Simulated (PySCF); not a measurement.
# One shape, several levels: C3H5OP (SMILES CP1(=O)C=C1)

Wanted: a comparison of 5 runs (HF/def2-SVP, HF/6-311G**, B3LYP/6-31G*, B2PLYP/cc-pVDZ, MP2/6-311+G**) of C3H5OP. The job is set up through a Python script.

Program for the calculation: PySCF 2.14.0.

## 1. The system as given

The species is C3H5OP (10 atoms), meant as a singlet with charge 0. As SMILES, `CP1(=O)C=C1`. The shape is that of a GFN2-xTB optimisation.

Bond lengths: C1–P2 1.822 Å, P2–O3 1.466 Å, P2–C4 1.797 Å, P2–C5 1.796 Å, C4–C5 1.343 Å, C1–H6 1.089 Å, C1–H7 1.089 Å, C1–H8 1.083 Å, C4–H9 1.072 Å, C5–H10 1.072 Å. Some angles: C1–P2–O3 116.1°, C1–P2–C4 113.5°, C1–P2–C5 113.5°, O3–P2–C4 125.2°, O3–P2–C5 125.2°, C4–P2–C5 43.9°, P2–C4–C5 68.0°, P2–C5–C4 68.1°, P2–C1–H6 107.7°, P2–C1–H7 107.7°.

## 2. Energy and gradient at HF/def2-SVP (run 1)

Input file input.py:

```python
import pyscf.grad
from pyscf import gto

mol = gto.Mole()
mol.atom = '''
C     -1.379084    -2.412084    -0.807745
P      1.161312    -0.482976     0.488343
O      3.393003    -1.851894     1.395601
C      0.115047     2.533783     1.641983
C      1.161142     2.709225    -0.663067
H     -1.969699    -3.735119     0.653448
H     -0.610117    -3.479496    -2.389521
H     -2.945403    -1.239887    -1.409547
H     -0.604164     3.789543     3.059013
H      1.677926     4.168906    -1.968490
'''
mol.spin = 0
mol.max_memory = 1860
mol.verbose = 3
mol.unit = 'bohr'
mol.basis = 'def2-svp'
mol.build()

hf = mol.RHF()
hf.conv_tol = 1e-10
hf.kernel()
if not hf.converged:
    hf = hf.newton().run(hf.mo_coeff, hf.mo_occ)

energy = hf.e_tot
print('E = %.10f Eh' % energy)
grad = hf.Gradients().kernel()
hf.analyze()
```

Command:

```
$ OMP_NUM_THREADS=1 python input.py
```

What it wrote:

```text
converged SCF energy = -531.785982824674
[... 12 lines left out ...]
MO #3   energy= -11.2716241668953  occ= 2
[... 11 lines left out ...]
MO #15  energy= -0.653213836429187 occ= 2
[... 11 lines left out ...]
MO #27  energy= 0.200134756962461  occ= 0
[... 11 lines left out ...]
MO #39  energy= 0.644421735340535  occ= 0
[... 11 lines left out ...]
MO #51  energy= 0.904896887868569  occ= 0
[... 11 lines left out ...]
MO #63  energy= 1.46440214629581   occ= 0
[... 11 lines left out ...]
MO #75  energy= 2.04096472869442   occ= 0
[... 11 lines left out ...]
MO #87  energy= 2.74925752934643   occ= 0
[... 11 lines left out ...]
MO #99  energy= 3.80194252398126   occ= 0
[... 11 lines left out ...]
Dipole moment(X, Y, Z, Debye): -3.80422,  1.87735, -1.58505
```

It took 4.8 s on 1 thread of AMD EPYC 9R45 (Zen 5), shared host; peak memory 0.21 GiB.

## 3. Energy and forces at HF/6-311G(d,p) (run 2)

Input file mol.xyz:

```xyz
10

C     -0.729780    -1.276420    -0.427440
P      0.614540    -0.255580     0.258420
O      1.795500    -0.979980     0.738520
C      0.060880     1.340820     0.868900
C      0.614450     1.433660    -0.350880
H     -1.042320    -1.976540     0.345790
H     -0.322860    -1.841270    -1.264480
H     -1.558640    -0.656120    -0.745900
H     -0.319710     2.005340     1.618760
H      0.887920     2.206090    -1.041680
```

Input file calc.py:

```python
import pyscf.grad
from pyscf import gto

mol = gto.Mole()
mol.atom = 'mol.xyz'
mol.basis = '6-311g**'
mol.verbose = 4
mol.max_memory = 1860
mol.build()

mf = mol.RHF()
mf.conv_tol = 1e-10
mf.kernel()
if not mf.converged:
    mf = mf.newton().run(mf.mo_coeff, mf.mo_occ)

etot = mf.e_tot
print('Final energy', etot)
grad = mf.Gradients().kernel()
mf.analyze()
```

Command:

```
$ OMP_NUM_THREADS=1 python calc.py
```

What it wrote:

```text
PySCF version 2.14.0

[... 87 lines left out ...]
DFT Exchange-Correlation Energy =      -48.302735267929791
[... 17 lines left out ...]
MO #16  energy= -0.6077348884654   occ= 2
[... 15 lines left out ...]
MO #32  energy= 0.251718895836158  occ= 0
[... 15 lines left out ...]
MO #48  energy= 0.775264333157506  occ= 0
[... 15 lines left out ...]
MO #64  energy= 1.33183054880309   occ= 0
[... 15 lines left out ...]
MO #80  energy= 1.96964601024021   occ= 0
[... 15 lines left out ...]
MO #96  energy= 2.77310079168218   occ= 0
[... 15 lines left out ...]
MO #112 energy= 3.87918695118785   occ= 0
[... 15 lines left out ...]
MO #128 energy= 166.165612195188   occ= 0
[... 141 lines left out ...]
Dipole moment(X, Y, Z, Debye): -4.02829,  2.00952, -1.67588
```

It took 11 s on 1 thread of AMD EPYC 9R45 (Zen 5), shared host; peak memory 0.38 GiB.

Run 3 isn't shown in full; the table further down has it.

## 4. A single-point energy at B2PLYP/cc-pVDZ (run 4)

Input file input.py:

```python
# CP1(=O)C=C1
from pyscf import gto, dft, mp

mol = gto.M(
    atom='''
C     -0.729780    -1.276420    -0.427440
P      0.614540    -0.255580     0.258420
O      1.795500    -0.979980     0.738520
C      0.060880     1.340820     0.868900
C      0.614450     1.433660    -0.350880
H     -1.042320    -1.976540     0.345790
H     -0.322860    -1.841270    -1.264480
H     -1.558640    -0.656120    -0.745900
H     -0.319710     2.005340     1.618760
H      0.887920     2.206090    -1.041680
''',
    max_memory=1860,
    verbose=3,
    basis='cc-pvdz',
    charge=0,
)

myscf = dft.RKS(mol, xc='0.53*HF + 0.47*B88, 0.73*LYP')
myscf.conv_tol = 1e-10
myscf.grids.level = 5
myscf.kernel()
if not myscf.converged:
    myscf = myscf.newton().run(myscf.mo_coeff, myscf.mo_occ)

pt = mp.MP2(myscf, frozen=9).run()
etot = myscf.e_tot + 0.27 * pt.e_corr
print('PT2 part  %.8f' % (0.27 * pt.e_corr))
print('E = %.10f Eh' % etot)
myscf.analyze()
```

Command:

```
$ OMP_NUM_THREADS=1 python input.py
```

What it wrote:

```text
converged SCF energy = -533.26688436633
[... 7 lines left out ...]
MO #3   energy= -10.659020741302   occ= 2
[... 11 lines left out ...]
MO #15  energy= -0.549163412958058 occ= 2
[... 11 lines left out ...]
MO #27  energy= 0.124637033363539  occ= 0
[... 11 lines left out ...]
MO #39  energy= 0.502803678391896  occ= 0
[... 11 lines left out ...]
MO #51  energy= 0.754370651372975  occ= 0
[... 11 lines left out ...]
MO #63  energy= 1.2136963343337    occ= 0
[... 11 lines left out ...]
MO #75  energy= 1.72849445748695   occ= 0
[... 11 lines left out ...]
MO #87  energy= 2.25304177498197   occ= 0
[... 11 lines left out ...]
MO #99  energy= 3.47800546703124   occ= 0
[... 11 lines left out ...]
Dipole moment(X, Y, Z, Debye): -3.44659,  1.65668, -1.43963
```

It took 12 s on 1 thread of AMD EPYC 9R45 (Zen 5), shared host; peak memory 0.51 GiB.

## 5. Energy and forces at MP2/6-311+G(d,p) (run 5)

Input file run.py:

```python
from pyscf import gto, scf, mp

mol = gto.Mole()
mol.atom = '''
C   -0.729780  -1.276420  -0.427440
P    0.614540  -0.255580   0.258420
O    1.795500  -0.979980   0.738520
C    0.060880   1.340820   0.868900
C    0.614450   1.433660  -0.350880
H   -1.042320  -1.976540   0.345790
H   -0.322860  -1.841270  -1.264480
H   -1.558640  -0.656120  -0.745900
H   -0.319710   2.005340   1.618760
H    0.887920   2.206090  -1.041680
'''
mol.basis = '6-311+g**'
mol.verbose = 4
mol.spin = 0
mol.charge = 0
mol.max_memory = 1860
mol.build()

mf = scf.RHF(mol)
mf.conv_tol = 1e-10
mf.kernel()
if not mf.converged:
    mf = mf.newton().run(mf.mo_coeff, mf.mo_occ)

pt = mp.MP2(mf, frozen=9).run()
etot = pt.e_tot
print('Final energy', etot)
grad = pt.nuc_grad_method().kernel()
mf.analyze()
```

Command:

```
$ OMP_NUM_THREADS=1 python run.py
```

What it wrote:

```text
PySCF version 2.14.0

[... 88 lines left out ...]
Nuclear Repulsion Energy =             224.126353794854282
[... 20 lines left out ...]
MO #15  energy= -0.657172975455256 occ= 2
[... 18 lines left out ...]
MO #34  energy= 0.152639597070241  occ= 0
[... 18 lines left out ...]
MO #53  energy= 0.41653417906195   occ= 0
[... 18 lines left out ...]
MO #72  energy= 0.937992890469706  occ= 0
[... 18 lines left out ...]
MO #91  energy= 1.70643641723558   occ= 0
[... 18 lines left out ...]
MO #110 energy= 2.4971969127047    occ= 0
[... 18 lines left out ...]
MO #129 energy= 3.45789904285488   occ= 0
[... 18 lines left out ...]
MO #148 energy= 166.38513216484    occ= 0
[... 161 lines left out ...]
Dipole moment(X, Y, Z, Debye): -4.06377,  2.06743, -1.68751
```

Wall time 32 s (1 thread of AMD EPYC 9R45 (Zen 5), shared host); peak memory 2 GiB.

## 6. The series

```tsv
run	level	Cartesian functions	integration grid	energy (Eh)	dipole moment (D) of the reference	HOMO energy (eV)	LUMO energy (eV)	wall time
1	HF/def2-SVP	no	–	-531.785983	4.53	-10.47	3.42	4.8 s
2	HF/6-311G**	no	–	-532.099291	4.80	-10.53	3.37	11 s
3	B3LYP/6-31G* (Cartesian functions)	yes	5	-533.836509	4.06	-6.81	-0.50	17 s
4	B2PLYP/cc-pVDZ	no	5	-533.503748	4.09	-8.22	1.09	12 s
5	MP2/6-311+G**	no	–	-532.852453	4.86	-10.58	1.38	32 s
```

## 7. Summary of results

| quantity | value |
| --- | --- |
| run 5: total energy | -532.85245 Eh |
| run 5: dipole moment (Hartree–Fock density) | 4.86 D |
| run 5: HOMO energy (Hartree–Fock orbitals) | -10.58 eV |
| run 5: LUMO energy (Hartree–Fock orbitals) | 1.38 eV |
| run 5: HOMO–LUMO gap (Hartree–Fock orbitals) | 11.97 eV |
| run 5: correlation energy (9 core orbitals frozen) | -749.5 mEh |
| run 5: largest force on an atom | 2.805 eV/Å |

What this shows: Over runs 1, 2, 3, 4 the dipole moment (its size) runs from 4.06 D (B3LYP/6-31G*) to 4.80 D (HF/6-311G**). The two ends differ in method and basis. Over runs 1, 2, 3, 4 the HOMO–LUMO gap runs from 6.31 eV (B3LYP/6-31G*) to 13.90 eV (HF/6-311G**). Totals of different functionals can't be ranked against each other. All runs together took 76 s, the longest 32 s.
